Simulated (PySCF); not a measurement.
trans-butane (C$_{4}$H$_{10}$), singlet, geometry from GFN2-xTB. Base run: HF/6-31G (PySCF).

Here is a job for PySCF.
```python
from pyscf import gto, scf

mol = gto.M(
    atom='''
C     0.69972710    1.81214548   -0.01176203
C     0.70675440    0.28853896    0.00289920
C    -0.70675440   -0.28853896   -0.00289920
C    -0.69972710   -1.81214548    0.01176203
H     1.71545059    2.20096356   -0.00734751
H    -1.71545059   -2.20096356    0.00734751
H     0.18011936    2.19963272    0.86211672
H     0.19425279    2.18273075   -0.90112412
H    -0.19425279   -2.18273075    0.90112412
H    -0.18011936   -2.19963272   -0.86211672
H     1.24912394   -0.08031491   -0.87090544
H     1.23499164   -0.06341428    0.89219486
H    -1.23499164    0.06341428   -0.89219486
H    -1.24912394    0.08031491    0.87090544
''',
    basis='6-31g',
    verbose=4,
)

mf = scf.RHF(mol)
mf.kernel()
mf.analyze()
```

The base run was repeated with changes; each row names its change, and settings that it needs were set with it.

| change | ΔE vs base (kcal/mol) | <S^2> | SCF cycles | outcome |
|---|---|---|---|---|
| base | 0.000 | 0.000 | 8 | converged |
| charge = 1; multiplicity = 2 | 249.9 | 0.763 | 15 | converged |
| charge = 1; multiplicity = 4 | 541.5 | 3.770 | 20 | converged |
| charge = -1; multiplicity = 2; reference = restricted open-shell | ? | 0.750 | 9 | converged |
| reference = unrestricted | 0.000 | 0.000 | 10 | converged |
| charge = 1; multiplicity = 2; reference = restricted open-shell | 252.6 | 0.750 | 12 | converged |
| charge = 0; multiplicity = 5; reference = restricted open-shell | - | - | 50 | not converged |
| charge = -1; multiplicity = 2 | 139.5 | 0.753 | 11 | converged |
| charge = 0; multiplicity = 3; reference = restricted open-shell | 260.9 | 2.000 | 13 | converged |
| charge = 2; multiplicity = 1 | ? | 0.000 | 14 | converged |
| charge = 0; multiplicity = 3 | 258.4 | 2.010 | 18 | converged |
| charge = 0; multiplicity = 5 | - | - | 50 | not converged |

Question: Some entries are withheld; supply them.

Answer: 
- charge = -1; multiplicity = 2; reference = restricted open-shell, ΔE vs base (kcal/mol): 140.2
- charge = 2; multiplicity = 1, ΔE vs base (kcal/mol): 682.8

Open shells are given as the SCF converged; they aren't shown to be the lowest states, and a large step between rows can be another state.

All states are at the same geometry, so the differences are vertical. Another spin state of an ion may lie lower. Anions depend strongly on diffuse functions, and one that lies above the neutral species isn't bound at this level. A row whose <S^2> is well above S(S+1) is a mixture of spin states.
